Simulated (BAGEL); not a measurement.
**C2H3 (SMILES [CH]=C): UHF/def2-TZVPP (density fitting with qzvpp-jkfit)**

What is the vertical doublet–quartet gap of C2H3 at UHF/def2-TZVPP (density fitting with qzvpp-jkfit)? 

The results are computed with BAGEL 1.2.2.

## 1. The structure to begin with

The species is C2H3 (5 atoms), meant as a doublet with charge 0. SMILES: `[CH]=C`. Geometry: relaxed at GFN2-xTB.

Bond lengths: C1–C2 1.288 Å, C1–H3 1.065 Å, C2–H4 1.094 Å, C2–H5 1.082 Å. Angles: C1–C2–H4 124.3°, C1–C2–H5 122.2°, C2–C1–H3 139.3°, H4–C2–H5 113.5°.

## 2. The energy at UHF/def2-TZVPP (density fitting with qzvpp-jkfit)

Input file hf.json:

```json
{ "bagel" : [

{
  "title" : "molecule",
  "basis" : "tzvpp",
  "df_basis" : "qzvpp-jkfit",
  "angstrom" : "true",
  "geometry" : [
    { "atom" : "C", "xyz" : [       0.488520,      -0.426400,       0.565940 ] },
    { "atom" : "C", "xyz" : [      -0.135750,       0.376760,      -0.223760 ] },
    { "atom" : "H", "xyz" : [       0.488770,      -1.456780,       0.834720 ] },
    { "atom" : "H", "xyz" : [      -0.941450,       0.075310,      -0.899950 ] },
    { "atom" : "H", "xyz" : [       0.099910,       1.431120,      -0.276960 ] }
  ]
},

{ "title" : "uhf", "nopen" : 1 },

{ "title" : "print", "file" : "orbitals.molden", "orbitals" : "true" }

]}
```

Launch:

```sh
$ BAGEL_NUM_THREADS=1 BAGEL hf.json > hf.out
```

Output:

```text
* using 1 threads per process

  ===============================================================
  ===============================================================

  *** Geometry ***

  { "atom" : "C", "xyz" : [      0.923169,     -0.805779,      1.069472 ] },
  { "atom" : "C", "xyz" : [     -0.256530,      0.711973,     -0.422845 ] },
  { "atom" : "H", "xyz" : [      0.923641,     -2.752915,      1.577392 ] },
  { "atom" : "H", "xyz" : [     -1.779083,      0.142315,     -1.700659 ] },
  { "atom" : "H", "xyz" : [      0.188803,      2.704425,     -0.523379 ] },

  Number of auxiliary basis functions:      204

  Since a DF basis is specified, we compute 2- and 3-index integrals:
    o Being stored without compression. Storage requirement is 0.018 GB

  Number of basis functions:      104
  Number of electrons      :       15

    * METHOD: MOLECULE                             0.04

  *** Open-shell HF ***

  === Nuclear Repulsion ===
    28.7401585477

      * DIIS with orbital gradients will be used.

  === UHF iteration (tzvpp) ===
      0        -77.31129666          0.03641138           0.01
      1        -77.39917586          0.01373527           0.02
      2        -77.41407148          0.00582419           0.02
      3        -77.41718536          0.00175245           0.02
      4        -77.41850297          0.00060929           0.02
      5        -77.41898763          0.00029758           0.02
      6        -77.41954631          0.00010041           0.02
      7        -77.41992230          0.00008155           0.02
      8        -77.42061936          0.00007433           0.02
      9        -77.42053851          0.00007652           0.02
     10        -77.42137262          0.00008979           0.02
     11        -77.42137121          0.00007539           0.02
     12        -77.42135373          0.00002228           0.02
     13        -77.42137331          0.00000468           0.02
     14        -77.42137386          0.00000909           0.02
     15        -77.42137464          0.00000047           0.02
     16        -77.42137464          0.00000024           0.02
     17        -77.42137464          0.00000014           0.02
     18        -77.42137464          0.00000004           0.02
     19        -77.42137464          0.00000002           0.02
     20        -77.42137464          0.00000001           0.02
    * SCF iteration converged.

    * S^2 (UHF) is 0.9118

    * Permanent dipole moment:
           (    0.166031,     0.111672,     0.126040) a.u.

    * METHOD: UHF                                  0.37

    * METHOD: PRINT                                0.01

  ===============================================================
```

It took 0.6 s on 1 thread of AMD EPYC 9R45 (Zen 5), shared host.

## 3. The quartet

Input file input.json:

```json
{ "bagel" : [

{
  "title" : "molecule",
  "basis" : "tzvpp",
  "df_basis" : "qzvpp-jkfit",
  "angstrom" : true,
  "geometry" : [
    { "atom" : "C", "xyz" : [    0.488520,   -0.426400,    0.565940 ] },
    { "atom" : "C", "xyz" : [   -0.135750,    0.376760,   -0.223760 ] },
    { "atom" : "H", "xyz" : [    0.488770,   -1.456780,    0.834720 ] },
    { "atom" : "H", "xyz" : [   -0.941450,    0.075310,   -0.899950 ] },
    { "atom" : "H", "xyz" : [    0.099910,    1.431120,   -0.276960 ] }
  ]
},
{
  "title" : "uhf",
  "nopen" : 3
},
{
  "title" : "print",
  "file" : "orbitals.molden",
  "orbitals" : true
}

]}
```

Launch:

```sh
$ BAGEL_NUM_THREADS=1 BAGEL input.json > input.out
```

Output:

```text
* using 1 threads per process

  ===============================================================
  ===============================================================

  *** Geometry ***

  { "atom" : "C", "xyz" : [      0.923169,     -0.805779,      1.069472 ] },
  { "atom" : "C", "xyz" : [     -0.256530,      0.711973,     -0.422845 ] },
  { "atom" : "H", "xyz" : [      0.923641,     -2.752915,      1.577392 ] },
  { "atom" : "H", "xyz" : [     -1.779083,      0.142315,     -1.700659 ] },
  { "atom" : "H", "xyz" : [      0.188803,      2.704425,     -0.523379 ] },

  Number of auxiliary basis functions:      204

  Since a DF basis is specified, we compute 2- and 3-index integrals:
    o Being stored without compression. Storage requirement is 0.018 GB

  Number of basis functions:      104
  Number of electrons      :       15

    * METHOD: MOLECULE                             0.04

  *** Open-shell HF ***

  === Nuclear Repulsion ===
    28.7401585477

      * DIIS with orbital gradients will be used.

  === UHF iteration (tzvpp) ===
      0        -77.19688589          0.03014830           0.01
      1        -77.27390976          0.00965001           0.01
      2        -77.28618506          0.00422503           0.01
      3        -77.28848166          0.00162736           0.01
      4        -77.28957565          0.00038760           0.01
      5        -77.28969561          0.00008365           0.01
      6        -77.28970779          0.00003130           0.01
      7        -77.28971052          0.00001361           0.01
      8        -77.28971120          0.00000453           0.01
      9        -77.28971125          0.00000190           0.01
     10        -77.28971126          0.00000063           0.01
     11        -77.28971126          0.00000036           0.01
     12        -77.28971126          0.00000012           0.01
     13        -77.28971126          0.00000004           0.01
     14        -77.28971126          0.00000001           0.01
     15        -77.28971126          0.00000001           0.01
    * SCF iteration converged.

    * S^2 (UHF) is 3.7707

    * Permanent dipole moment:
           (    0.169209,     0.074810,     0.138744) a.u.

    * METHOD: UHF                                  0.23

    * METHOD: PRINT                                0.01

  ===============================================================
```

Run time: 0.46 s. Hardware: 1 thread of AMD EPYC 9R45 (Zen 5), shared host.

## 4. Outcome

Level: UHF/def2-TZVPP (density fitting with qzvpp-jkfit).

```
                                        quantity         value
                           doublet: total energy  -77.42137 Eh
                          doublet: dipole moment        0.60 D
                                   doublet: ⟨S²⟩         0.912
                           quartet: total energy  -77.28971 Eh
                          quartet: dipole moment        0.59 D
                                   quartet: ⟨S²⟩         3.771
vertical energy of the quartet above the doublet      3.583 eV
```

In words: At this shape the quartet lies 3.58 eV (83 kcal/mol) above the doublet. ⟨S²⟩ (doublet) is 0.91 where a pure doublet has 0.75: the reference is spin-contaminated.
